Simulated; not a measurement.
The input, for the program:

```yaml
crystal:
  periodic: [false, false, false]
  atoms:
    - {symbol: Al, position_ang: [0.000000, 0.000000, 0.000000]}
    - {symbol: Cl, position_ang: [0.000000, 0.000000, 2.215900]}
basis:
  gaussian: {orbitals: aug-cc-pVDZ}
total_charge: -1
magnetization: {spin_polarized: false, initial_magnetization: 5}
correlation: {method: fic_mrcisd_q, electrons: outside_noble_gas, active_space: {window: {electrons: 11, orbitals: 8}, shells: [{species: Al, l: s, shell: 3}, {species: Al, l: p, shell: 3}, {species: Cl, l: s, shell: 3}, {species: Cl, l: p, shell: 3}]}}
```

```sh
$ dft run in.yaml --threads 1 --pin off --events-out ev --progress --plain --max-ram 2393MiB
```

Question: Roughly how long does this take on 1 thread of Arm Neoverse V2, shared host, and how much host memory?

Answer: 4.5 s wall and 0.23 GiB.

```
926 factors; integrals over basis functions are off by at most 1.3e-7 eV
mean field evaluation 1: about -19065.6544 eV, gradient 3.7e1 eV
mean field evaluation 2: about -19065.7147 eV, gradient 3.7e1 eV
mean field evaluation 4: about -19080.4285 eV, gradient 3.9e0 eV
mean field evaluation 8: about -19080.9686 eV, gradient 3.1e-1 eV
mean field evaluation 16: about -19081.0085 eV, gradient 1.6e-1 eV
mean field evaluation 32: about -19080.3688 eV, gradient 1.3e-1 eV
mean field evaluation 64: about -19080.3311 eV, gradient 1.3e-1 eV
mean field evaluation 96: about -19080.5783 eV, gradient 3.2e0 eV
mean field evaluation 128: about -19080.3693 eV, gradient 6.5e-6 eV
mean field evaluation 160: about -19079.2787 eV, gradient 2.1e0 eV
mean field -19081.00898174 eV, -701.2141465066 hartree, gradient 8.9e-6 eV, S^2 8.750000; 19 other end points of the search recorded, 0 dependent functions left out
reference -19081.00898174 eV, -701.2141465066 hartree; 18, 13 occupied and 36, 41 virtual orbitals, 926 factors
state -19081.01281909 eV, -701.2142875265 hartree
contracted CI cycle   1: correlation 0.00000000 eV, 0.0000000000 hartree, residual 1.68e1 eV
contracted CI cycle   2: correlation -4.29644856 eV, -0.1578915722 hartree, residual 2.58e0 eV
contracted CI cycle   3: correlation -4.43781530 eV, -0.1630867044 hartree, residual 5.96e-1 eV
contracted CI cycle   4: correlation -4.44629791 eV, -0.1633984344 hartree, residual 1.32e-1 eV
contracted CI cycle   5: correlation -4.44675594 eV, -0.1634152665 hartree, residual 4.14e-2 eV
contracted CI cycle   6: correlation -4.44680525 eV, -0.1634170789 hartree, residual 1.36e-2 eV
contracted CI cycle   7: correlation -4.44681031 eV, -0.1634172648 hartree, residual 3.74e-3 eV
contracted CI cycle   8: correlation -4.44681068 eV, -0.1634172783 hartree, residual 1.05e-3 eV
contracted CI cycle   9: correlation -4.44681071 eV, -0.1634172793 hartree, residual 2.94e-4 eV
state -19081.01281909 eV, -701.2142875265 hartree; corrected -19085.85629566 eV, -701.3922820075 hartree
Total energy: -19085.85629566 eV, -701.3922820075 hartree
Checks for a lower state left out: starts, orbital_swaps
```

Natural occupations: 2.0000 1.9999 1.9999 1.0001 1.0001 1.0000 1.0000 1.0000.

For the same geometry and basis UCCSDT(Q) lies 86.8 meV lower.
